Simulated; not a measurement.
A geometry relaxed with B3LYP-D3(BJ)/def2-TZVP run with an electronic-structure code, charge 0, multiplicity 1:

```xyz
10

C      1.6275     0.2359     0.3200
C      0.3496     0.0507     0.0687
C     -0.8302    -0.8041     0.1888
C     -0.8866     0.5552    -0.5264
H      2.2087    -0.5036     0.8582
H      2.1407     1.1339    -0.0030
H     -0.8922    -1.6977    -0.4218
H     -1.3193    -0.8871     1.1527
H     -1.4125     1.3637    -0.0314
H     -0.9856     0.5530    -1.6059
```

Question: Write the SMILES of this molecule.

Answer: `C=C1CC1`
